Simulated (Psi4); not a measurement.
# PH2 (SMILES [PH2]): UCCSD(T)/cc-pVTZ (sweep point 4)

We compute a single-point energy of PH2. 

The results are computed with Psi4 1.11.

5 further runs of the same task are left out: 1 that didn't finish, 4 set aside as unsound or not needed.

### Step 1. The molecule

The species is PH2 (3 atoms), meant as a doublet with charge 0. SMILES: `[PH2]`. Geometry: relaxed at GFN2-xTB.

Bond lengths: P1–H2 1.392 Å, P1–H3 1.392 Å. Angles: H2–P1–H3 91.4°.

### Step 2. A single-point energy at UCCSD(T)/cc-pVTZ (sweep point 4)

calc.dat

```
memory 1600 MB

molecule {
  0 2
  P      0.514470    -0.302750     0.252680
  H      0.111510     1.027360     0.172420
  H     -0.625980    -0.724620    -0.425100
  symmetry c1
}

set basis cc-pVTZ
set reference uhf
set scf_type pk
set num_frozen_docc 5
set scf_initial_accelerator ediis

energy('ccsd(t)')
print_variables()
```

Started as:

```
$ psi4 -n 1 calc.dat calc.out
```

calc.out:

```text
[...]
  Running in c1 symmetry.
[...]
  Nuclear repulsion =   11.669271134122123
[...]
  Multiplicity = 2
[...]
  Nalpha       = 9
  Nbeta        = 8
[...]
    Number of basis functions: 62
[...]
   @UHF iter   1:  -341.86341642237699   -4.48543e-01   2.57343e-03 DIIS/EDIIS
[...]
   @UHF iter  12:  -341.88656512385046   -6.76437e-12   4.97932e-09 DIIS
[...]
   @S^2 Observed:                7.685646674E-01
[...]
    Orbital Energies [Eh]
    ---------------------
    Alpha Occupied:
       1A    -79.952216     2A     -7.496845     3A     -5.401276
       4A     -5.387315     5A     -5.385812     6A     -0.861761
       7A     -0.528343     8A     -0.430719     9A     -0.375647
    Alpha Virtual:
      10A      0.146750    11A      0.154059    12A      0.297080
      13A      0.308569    14A      0.391404    15A      0.405829
      16A      0.412087    17A      0.413468    18A      0.421375
      19A      0.499923    20A      0.565760    21A      0.699533
      22A      0.785683    23A      0.977113    24A      1.027429
      25A      1.048332    26A      1.094421    27A      1.250591
[...]
  @UHF Final Energy:  -341.88656512385046
   => Energetics <=
    Nuclear Repulsion Energy =             11.6692711341221234
    One-Electron Energy =                -496.0003789337948774
    Two-Electron Energy =                 142.4445426758222766
    Total Energy =                       -341.8865651238504597
  UHF NO Occupations:
  HONO-2 :    7  A 1.9994184
  HONO-1 :    8  A 1.9915813
[...]
 Multipole Moments:
 ------------------------------------------------------------------------------------
     Multipole            Electronic (a.u.)      Nuclear  (a.u.)        Total (a.u.)
 ------------------------------------------------------------------------------------
 L = 1.  Multiply by 2.5417464519 to convert [e a0] to [Debye]
 Dipole X            :          1.3182736           -1.5599025           -0.2416289
 Dipole Y            :         -0.7002555            0.8286003            0.1283448
 Dipole Z            :         -0.0000000            0.0000000           -0.0000000
 Magnitude           :                                                    0.2735999
[...]
      * MP2 total energy                      = -342.023818744975131
[...]
      * CCSD total energy                     = -342.050325917280816
[...]
      * CCSD(T) total energy                     = -342.055772989804780
[...]
```

Wall time 6.3 s (1 thread of AMD EPYC 9R45 (Zen 5), shared host); peak memory 0.41 GiB.

### Step 3. Results

Level: UCCSD(T)/cc-pVTZ (sweep point 4), 5 core orbitals frozen.

| quantity | value |
| --- | --- |
| total energy | -342.05577 Eh |
| HOMO energy (Hartree–Fock orbitals) (highest over α and β) | -10.22 eV |
| LUMO energy (Hartree–Fock orbitals) (lowest over α and β) | 1.12 eV |
| correlation energy (5 core orbitals frozen) | -169.2 mEh |
| (T) correction | -5.45 mEh |
| ⟨S²⟩ of the reference determinant | 0.769 |
| T1 diagnostic | 0.021 |

The triples make up 3.2 % of the correlation energy.
